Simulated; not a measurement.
in.yaml

```yaml
crystal:
  periodic: [false, false, false]
  atoms:
    - {symbol: As, position_ang: [0.000000, 0.000000, 0.000000]}
    - {symbol: H, position_ang: [0.000000, 0.000000, 1.531400]}
basis:
  gaussian: {orbitals: aug-cc-pVDZ}
correlation: {active_space: {window: {electrons: 6, orbitals: 6}}}
scf: {omitted_lower_state_checks: [cluster_reference]}
magnetization: {spin_polarized: true, initial_magnetization: 4}
```

```sh
$ dft run in.yaml --threads 1 --pin off --events-out ev --progress --plain --max-ram 2393MiB
```

Q: One thing in this input was set wrong on purpose, beside settings that are merely unusual. What is the gravest fault, and what does the program do?

A: Active space on unrestricted orbitals. How the run ends: refused.
```
Error: invalid value for `correlation.active_space`: it starts from restricted Hartree–Fock orbitals; set hamiltonian.xc: hf without magnetization.spin_polarized
```

Cost: the calculation behind this (2 atoms in its input) lasted 0.07 s of wall time on one thread of Intel Xeon at 2.5 GHz. The host was shared, and the program was a development build.
